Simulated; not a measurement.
# C3H6N2: rigid torsion scan from a Python script

A script is to give a rigid torsion scan; the system is C3H6N2. SMILES: N=C1CC1N.

Program: an electronic-structure code, driven from Python. Level of theory: CAM-B3LYP/def2-SVP. These are calculated values, not measurements.

**1. The structure**

Bond lengths: N1–C2 1.200 Å, C2–C3 1.374 Å, C2–C4 1.436 Å, C3–C4 1.642 Å, C4–N5 1.410 Å, N1–H6 1.078 Å, C3–H7 1.134 Å, C3–H8 1.033 Å, C4–H9 1.109 Å, N5–H10 1.031 Å, N5–H11 0.984 Å. Angles (14 of 19 angles, heavy atoms first): N1–C2–C3 145.2°, N1–C2–C4 143.1°, C3–C2–C4 71.5°, C2–C3–C4 56.0°, C2–C4–C3 52.5°, C2–C4–N5 118.9°, C3–C4–N5 123.6°, C2–N1–H6 112.0°, C2–C3–H7 118.7°, C2–C3–H8 122.5°, C4–C3–H7 112.6°, C4–C3–H8 120.7°, C2–C4–H9 112.4°, C3–C4–H9 110.7°.

The script holds or builds the structure itself.

**2. The code**

File torsion.py:

```python
import dft as az
from ase import Atoms


def main() -> None:
    atoms = Atoms(['N', 'C', 'C', 'C', 'N', 'H', 'H', 'H', 'H', 'H', 'H'], positions=[
        [-1.2374, 1.23, -0.7097],
        [-0.6663, 0.39, -0.0706],
        [-0.2592, 0.0112, 1.1857],
        [0.1421, -0.7909, -0.1896],
        [1.404, -0.6928, -0.8102],
        [-1.6331, 2.0143, -0.0848],
        [0.6258, 0.5427, 1.6543],
        [-0.9029, -0.4115, 1.8737],
        [-0.4673, -1.711, -0.2998],
        [1.7249, 0.2864, -0.765],
        [1.3349, -0.9253, -1.7634],
    ])

    first = (
        az.Crystal.molecule_from_ase(atoms).calculation()
        .basis(gaussian='def2-SVP')
        .functional('cam_b3lyp')
        .relax(force_tolerance=0.02, max_steps=80)
    )
    atoms.positions = first.run(threads=1).report['positions_ang']

    start = atoms.get_dihedral(1, 3, 4, 9)
    energies = {}
    for turn in range(0, 360, 40):
        turned = atoms.copy()
        turned.set_dihedral(1, 3, 4, 9, start + turn, indices=[4, 9, 10])
        calculation = (
            az.Crystal.molecule_from_ase(turned).calculation()
            .basis(gaussian='def2-SVP')
            .functional('cam_b3lyp')
        )
        energies[round((start + turn) % 360)] = calculation.run(threads=1).report['free_energy_ev']
    floor = min(energies.values())
    print('dihedral C1-C3-N4-H9 (deg)   E - E(min) (kJ/mol)')
    for angle, e in sorted(energies.items()):
        print(f'{angle:8d} {96.485332 * (e - floor):14.3f}  ' + '#' * int(30 * (e - floor) / max(max(energies.values()) - floor, 1e-9)))


if __name__ == '__main__':
    main()
```

**3. Running it**

The run is started by

```console
> python torsion.py
```

The log of the run:

```text
dihedral C1-C3-N4-H9 (deg)   E - E(min) (kJ/mol)
      33          2.955  ####
      73          5.916  #########
     113          5.665  #########
     153          8.462  #############
     193         18.365  ##############################
     233         11.227  ##################
     273          0.000
     313          3.385  #####
     353          5.929  #########
```

Wall time 93 s (1 thread of Arm Neoverse V1, shared host); peak memory 0.31 GiB.

**4. The relaxation of run 0, step by step**

The steps of the relaxation:

| step | energy from step 1 (eV) | largest force component (eV/Å) |
| --- | --- | --- |
| 1 | 0.0000 | 5.1373 |
| 2 | -0.6898 | 1.5256 |
| 3 | -0.7954 | 0.5570 |
| 4 | -0.8032 | 0.2569 |
| 5 | -0.8035 | 0.3608 |
| 6 | -0.8136 | 0.0654 |
| 7 | -0.8141 | 0.0339 |
| 8 | -0.8149 | 0.0364 |
| 9 | -0.8154 | 0.0616 |
| 10 | -0.8157 | 0.0544 |
| 11 | -0.8156 | 0.0596 |
| 12 | -0.8159 | 0.0176 |

Step 1 is the start. Step 11 was tried and not accepted.

Before: Bond lengths: N1–C2 1.200 Å, C2–C3 1.374 Å, C2–C4 1.436 Å, C3–C4 1.642 Å, C4–N5 1.410 Å, N1–H6 1.078 Å, C3–H7 1.134 Å, C3–H8 1.033 Å, C4–H9 1.109 Å, N5–H10 1.031 Å, N5–H11 0.984 Å. Angles (14 of 19 angles, heavy atoms first): N1–C2–C3 145.2°, N1–C2–C4 143.1°, C3–C2–C4 71.5°, C2–C3–C4 56.0°, C2–C4–C3 52.5°, C2–C4–N5 118.9°, C3–C4–N5 123.6°, C2–N1–H6 112.0°, C2–C3–H7 118.7°, C2–C3–H8 122.5°, C4–C3–H7 112.6°, C4–C3–H8 120.7°, C2–C4–H9 112.4°, C3–C4–H9 110.7°.

After: Bond lengths: N1–C2 1.257 Å, C2–C3 1.476 Å, C2–C4 1.467 Å, C3–C4 1.540 Å, C4–N5 1.438 Å, N1–H6 1.028 Å, C3–H7 1.097 Å, C3–H8 1.095 Å, C4–H9 1.097 Å, N5–H10 1.019 Å, N5–H11 1.020 Å. Angles (14 of 19 angles, heavy atoms first): N1–C2–C3 150.5°, N1–C2–C4 145.9°, C3–C2–C4 63.1°, C2–C3–C4 58.2°, C2–C4–C3 58.8°, C2–C4–N5 123.5°, C3–C4–N5 120.0°, C2–N1–H6 110.3°, C2–C3–H7 118.0°, C2–C3–H8 120.0°, C4–C3–H7 117.9°, C4–C3–H8 117.6°, C2–C4–H9 116.9°, C3–C4–H9 114.3°.

Run 0 is this relaxation; the runs after it count from 1.

**5. The engine's runs**

From the records of these 9 runs:

| run | turn (°) | energy from run 7 (eV) | SCF cycles | CPU time (s) |
| --- | --- | --- | --- | --- |
| 1 | 0 | 0.0306 | 17 | 3 |
| 2 | 40 | 0.0613 | 17 | 3 |
| 3 | 80 | 0.0587 | 17 | 3 |
| 4 | 120 | 0.0877 | 17 | 3 |
| 5 | 160 | 0.1903 | 17 | 3 |
| 6 | 200 | 0.1164 | 17 | 2.9 |
| 7 | 240 | 0.0000 | 17 | 3.1 |
| 8 | 280 | 0.0351 | 17 | 3 |
| 9 | 320 | 0.0614 | 17 | 3 |

**6. Outcome**

| quantity | value |
| --- | --- |
| runs compared | 9 |
| range of energy | 0.190 eV |
| lowest point, turn (°) | 240 |

The lowest point lies at a turn of 240°, the highest 0.190 eV (18.4 kJ/mol) above it at 160°. The grid can miss the true lowest and highest points, and the rest of the molecule is held rigid. Run 0: After 10 moves the largest shift is 0.262 Å, of atom 10 (H). The scan is rigid and the energies are electronic, in a modest basis. With rigid groups the curve can differ much from the relaxed path, the start wasn't checked as a minimum of this torsion, and equivalent turns needn't return to the same energy.
